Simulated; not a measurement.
The input, for the program:

```yaml
crystal:
  periodic: [false, false, false]
  atoms:
    - {symbol: B, position_ang: [0.084376, 0.005225, 0.110087]}
    - {symbol: B, position_ang: [-0.080498, 0.013599, -1.401031]}
    - {symbol: H, position_ang: [-0.003878, -0.018825, 1.290944]}
basis:
  gaussian: {orbitals: def2-SVP}
magnetization: {spin_polarized: true, initial_magnetization: 1}
hamiltonian: {xc: {name: r2SCAN}}
correlation: {method: bccd, electrons: valence}
scf: {lower_state_search: full}
scf: {max_iter: 3}
output: {forces: true}
```

```sh
$ dft run in.yaml --threads 1 --pin off --events-out ev --progress --plain --max-ram 2393MiB
```

(1) How does this run end?

Answers

(1) Refused. The settings were drawn as a stress test.
```
Error: YAML parse error: error: line 13 column 1: duplicate mapping key: scf, set DuplicateKeyPolicy in Options if acceptable
  --> <input>:13:1
   |
11 | correlation: {method: bccd, electrons: valence}
12 | scf: {lower_state_search: full}
13 | scf: {max_iter: 3}
   | ^ duplicate mapping key: scf, set DuplicateKeyPolicy in Options if acceptable
14 | output: {forces: true}
   |
```

The BCCD/def2-SVP run behind this (3 atoms in its input) lasted 0.04 s of wall time on one thread of Intel Xeon at 2.5 GHz. The host was shared, and the program was a development build.
